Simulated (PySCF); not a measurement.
**C5H12O (1-pentanol) at 6 levels**

Aim: a comparison of 6 runs (BLYP/6-31G*, PBE/6-31G*, SVWN5/6-31G*, TPSS/6-31G*, r2SCAN/6-31G*, revPBE/6-31G*) of C5H12O (1-pentanol). Input form: a Python script.

The results are computed with PySCF 2.14.0.

### 1 Starting point

C5H12O: 18 atoms, total charge 0, spin state singlet. As SMILES, `CCCCCO`. Geometry: relaxed at GFN2-xTB. This is one conformer, not always the lowest.

Some bond lengths: C1–C2 1.524 Å, C2–C3 1.528 Å, C3–C4 1.528 Å, C4–C5 1.530 Å, C5–O6 1.408 Å, C1–H7 1.088 Å, C1–H8 1.088 Å, C1–H9 1.087 Å, C2–H10 1.092 Å, C2–H11 1.093 Å, C3–H12 1.092 Å, C3–H13 1.092 Å, C4–H14 1.095 Å, C4–H15 1.090 Å, C5–H16 1.101 Å, C5–H17 1.093 Å. Some angles: C1–C2–C3 113.1°, C2–C3–C4 113.4°, C3–C4–C5 111.5°, C4–C5–O6 113.1°, C1–C2–H10 108.8°, C1–C2–H11 109.4°, C3–C2–H10 108.5°, C3–C2–H11 109.4°, C2–C1–H7 110.3°, C2–C1–H8 110.4°.

### 2 The energy at BLYP/6-31G(d) (spherical functions) (run 1)

Contents of job.py:

```python
from pyscf import gto, dft

system = gto.Mole()
system.atom = '''
C    0.242100  -1.655340   1.735200
C    0.607180  -0.188400   1.538220
C   -0.237290   0.500200   0.466800
C    0.026450  -0.025390  -0.943140
C   -0.707560   0.805620  -1.997060
O   -0.301480   2.153260  -2.020040
H    0.815960  -2.080900   2.555410
H   -0.815570  -1.755070   1.969500
H    0.452540  -2.234480   0.839780
H    0.465130   0.339830   2.483860
H    1.664640  -0.110390   1.273540
H   -0.024940   1.571700   0.479370
H   -1.295900   0.372780   0.703140
H    1.101230   0.005600  -1.148760
H   -0.303560  -1.060660  -1.033360
H   -0.565950   0.349110  -2.988920
H   -1.777930   0.830070  -1.779610
H    0.654970   2.182470  -2.133950
'''
system.max_memory = 1860
system.verbose = 3
system.basis = '6-31g*'
system.spin = 0
system.build()

ks = dft.RKS(system, xc='blyp')
ks.grids.level = 5
ks.conv_tol = 1e-10
ks.kernel()
if not ks.converged:
    ks = ks.newton().run(ks.mo_coeff, ks.mo_occ)

energy = ks.e_tot
print(f'total energy: {energy:.8f} hartree')
```

Command:

```
$ OMP_NUM_THREADS=1 python job.py
```

The log of the run:

```text
converged SCF energy = -272.806238031742
total energy: -272.80623803 hartree
```

Wall time 51 s (1 thread of Intel Xeon at 2.70GHz, shared host); peak memory 0.59 GiB.

### 3 A single-point energy at PBE/6-31G(d) (spherical functions) (run 2)

Contents of run.py:

```python
from pyscf import gto, dft

molecule = gto.M(
    atom='''
C      0.457503    -3.128139     3.279053
C      1.147404    -0.356024     2.906815
C     -0.448413     0.945241     0.882124
C      0.049983    -0.047980    -1.782276
C     -1.337095     1.522401    -3.773896
O     -0.569715     4.069072    -3.817322
H      1.541941    -3.932331     4.829025
H     -1.541204    -3.316602     3.721816
H      0.855177    -4.222555     1.586954
H      0.878968     0.642186     4.693815
H      3.145714    -0.208607     2.406642
H     -0.047130     2.970083     0.905878
H     -2.448896     0.704452     1.328742
H      2.081023     0.010582    -2.170842
H     -0.573645    -2.004357    -1.952767
H     -1.069491     0.659722    -5.648240
H     -3.359801     1.568605    -3.362976
H      1.237714     4.124271    -4.032581
''',
    charge=0,
    spin=0,
    verbose=3,
    basis='6-31g*',
    max_memory=1860,
    unit='bohr',
)

mf = dft.RKS(molecule)
mf.xc = 'pbe'
mf.conv_tol = 1e-10
mf.grids.level = 5
mf.kernel()
if not mf.converged:
    mf = mf.newton().run(mf.mo_coeff, mf.mo_occ)

e_tot = mf.e_tot
print('Final energy', e_tot)
```

Command:

```
$ OMP_NUM_THREADS=1 python run.py
```

The log of the run:

```text
converged SCF energy = -272.591299496316
Final energy -272.59129949631586
```

Run time: 62 s. Hardware: 1 thread of Intel Xeon at 2.70GHz, shared host; peak memory 0.59 GiB.

Runs 3 to 5 aren't shown in full; the table further down has their settings and results.

### 4 The energy at revPBE/6-31G(d) (spherical functions) (run 6)

Contents of input.py:

```python
# 1-pentanol
from pyscf import gto, dft

molecule = gto.M(
    atom='''
C    0.242100  -1.655340   1.735200
C    0.607180  -0.188400   1.538220
C   -0.237290   0.500200   0.466800
C    0.026450  -0.025390  -0.943140
C   -0.707560   0.805620  -1.997060
O   -0.301480   2.153260  -2.020040
H    0.815960  -2.080900   2.555410
H   -0.815570  -1.755070   1.969500
H    0.452540  -2.234480   0.839780
H    0.465130   0.339830   2.483860
H    1.664640  -0.110390   1.273540
H   -0.024940   1.571700   0.479370
H   -1.295900   0.372780   0.703140
H    1.101230   0.005600  -1.148760
H   -0.303560  -1.060660  -1.033360
H   -0.565950   0.349110  -2.988920
H   -1.777930   0.830070  -1.779610
H    0.654970   2.182470  -2.133950
''',
    basis='6-31g*',
    charge=0,
    spin=0,
    max_memory=1860,
    verbose=3,
)

ks = dft.RKS(molecule, xc='revpbe')
ks.conv_tol = 1e-10
ks.grids.level = 5
ks.kernel()
if not ks.converged:
    ks = ks.newton().run(ks.mo_coeff, ks.mo_occ)

energy = ks.e_tot
print('E = %.10f Eh' % energy)
```

Command:

```
$ OMP_NUM_THREADS=1 python input.py
```

The log of the run:

```text
converged SCF energy = -272.8689302675
E = -272.8689302675 Eh
```

Run time: 42 s. Hardware: 1 thread of Intel Xeon at 2.70GHz, shared host; peak memory 0.59 GiB.

### 5 All runs side by side

```csv
run,level,energy (Eh),dipole moment (D),HOMO energy (eV),LUMO energy (eV),wall time
1,BLYP/6-31G* (spherical functions),-272.806238,1.46,-5.48,1.42,51 s
2,PBE/6-31G* (spherical functions),-272.591299,1.48,-5.60,1.44,62 s
3,SVWN5/6-31G* (spherical functions),-270.527863,1.54,-5.71,1.22,35 s
4,TPSS/6-31G* (spherical functions),-273.004832,1.51,-5.76,1.73,1.7 min
5,r2SCAN/6-31G* (spherical functions),-272.789731,1.56,-6.04,2.05,79 s
6,revPBE/6-31G* (spherical functions),-272.868930,1.47,-5.56,1.56,42 s
```

### 6 What came out

| quantity | value |
| --- | --- |
| run 6: total energy | -272.86893 Eh |
| run 6: dipole moment | 1.47 D |
| run 6: HOMO energy | -5.56 eV |
| run 6: LUMO energy | 1.56 eV |
| run 6: HOMO–LUMO gap | 7.12 eV |

The dipole moment (its size) runs from 1.46 D (BLYP/6-31G*) to 1.56 D (r2SCAN/6-31G*). The HOMO–LUMO gap runs from 6.91 eV (BLYP/6-31G*) to 8.09 eV (r2SCAN/6-31G*). Totals of different functionals can't be ranked against each other. All runs together took 6.2 min, the longest 1.7 min.
